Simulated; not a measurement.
Breaking the C1–H2 bond in CH (multiplicity 2 held). Energies count from the point at 1.124 Å.


Signs of static correlation in cc-pVDZ, with CASSCF(5,5), from runs.

| R (Å) | T1 of restricted CCSD | ⟨S²⟩ of UHF | largest double amplitude of restricted CCSD | weight of the CASSCF reference in MRCISD | CASSCF natural occupations |
|---|---|---|---|---|---|
| 0.899 | 0.014 | 1.153 | 0.119 | 0.972 | 1.99 1.93 1.00 0.07 0.01 |
| 1.011 | 0.015 | 1.121 | 0.110 | 0.971 | 1.99 1.93 1.00 0.07 0.02 |
| 1.124 | 0.016 | 1.086 | 0.100 | 0.970 | 1.98 1.93 1.00 0.07 0.02 |
| 1.236 | 0.017 | 1.050 | 0.089 | 0.970 | 1.97 1.93 1.00 0.06 0.03 |
| 1.348 | 0.019 | 1.015 | 0.084 | 0.970 | 1.96 1.93 1.00 0.06 0.05 |
| 1.517 | 0.023 | 1.000 | 0.129 | 0.969 | 1.95 1.91 1.00 0.08 0.06 |
| 1.685 | ___ | 1.157 | 0.186 | 0.969 | 1.95 1.86 1.00 0.13 0.06 |
| 1.966 | 0.051 | 1.483 | 0.290 | 0.970 | 1.95 1.74 1.00 0.25 0.05 |
| 2.247 | ___ | 1.635 | 0.386 | 0.970 | 1.95 1.57 1.00 0.42 0.05 |
| 2.584 | 0.217 | 1.709 | 0.375 | 0.970 | 1.95 1.37 1.00 0.63 0.05 |
| 3.034 | 0.368 | 1.743 | 0.156 | 0.971 | 1.95 1.19 1.00 0.81 0.05 |
| 3.595 | 0.189 | 1.754 | 0.759 | 0.971 | 1.95 1.08 1.00 0.92 0.05 |
| 4.494 | 0.467 | 1.756 | 0.127 | 0.971 | 1.95 1.02 1.00 0.98 0.05 |

Q: Some entries are withheld; supply them.

A: 
- 1.685, T1 of restricted CCSD: 0.029
- 2.247, T1 of restricted CCSD: 0.095

Doubts at one or more of the structures used: a restricted determinant that unrestricted orbitals would lower (RO-CCSD(T)/cc-pVDZ); T1 above 0.05 (RO-CCSD(T)/cc-pVDZ, U-CCSD(T)/cc-pVDZ); other coupled-cluster roots lie near (RO-CCSD(T)/cc-pVDZ); a spin-contaminated determinant (U-CCSD(T)/cc-pVDZ).
